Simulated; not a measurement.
Job for the program: R-PBE0/def2-TZVPP on C2H4O2 (SMILES COC=O), a point of a torsion scan.

Input:
```yaml
crystal:
  periodic: [false, false, false]
  atoms:
    - {symbol: C, position_ang: [-1.01107734, -0.17180813, 0.12488175]}
    - {symbol: O, position_ang: [0.31543031, -0.68832986, 0.20512094]}
    - {symbol: C, position_ang: [1.29139277, 0.13602252, -0.13152964]}
    - {symbol: O, position_ang: [1.17602644, 1.26795130, -0.49587966]}
    - {symbol: H, position_ang: [-1.13367639, 0.40932651, -0.79074469]}
    - {symbol: H, position_ang: [-1.67805353, -1.02993637, 0.13110738]}
    - {symbol: H, position_ang: [-1.21285069, 0.47120311, 0.98353679]}
    - {symbol: H, position_ang: [2.25280850, -0.39442864, -0.02649160]}
basis:
  gaussian:
    orbitals: def2-TZVPP
hamiltonian:
  xc: {name: PBE0}
scf: {lower_state_search: off}
```

### Question
Predict the final total energy.

### Answer
-228.9048 hartree.
